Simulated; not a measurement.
MgSiN₂ (Pna2₁, No. 33), treated with LDA (PAW).

Numerical settings: plane-wave cutoff 520 eV, 6×6×8 k mesh (along the axes of the cell as run), Fermi–Dirac smearing 0.01 eV, scalar-relativistic PAW data made under PBE.

Cell (relaxed at this level):

```
MgN2Si
1.0
    5.23598     0.00000     0.00000
    0.00000     6.40965     0.00000
    0.00000     0.00000     4.95101
Si Mg N
4 4 8
Cartesian
  2.98838   2.40056  -0.00303
  2.24760   4.00909   2.47247
  4.86559   5.60538   2.47247
  0.37039   0.80427  -0.00303
  3.05709   5.62243   4.89103
  2.17888   0.78722   2.41553
  4.79687   2.41760   2.41553
  0.43911   3.99204   4.89103
  3.18512   5.41631   2.02580
  2.05086   0.99333   4.50130
  4.66885   2.21149   4.50130
  0.56713   4.19816   2.02580
  2.87624   2.58892   1.72076
  2.35974   3.82073   4.19626
  4.97772   5.79374   4.19626
  0.25825   0.61590   1.72076
```

### Question
Estimate the band gap that the calculation returns.

### Answer

band gap: 4.33 eV (on the SCF k mesh)

Computed values are for the static lattice.

Computing time: about 9 core-minutes (a rough figure).

The program is a code for electronic structure.
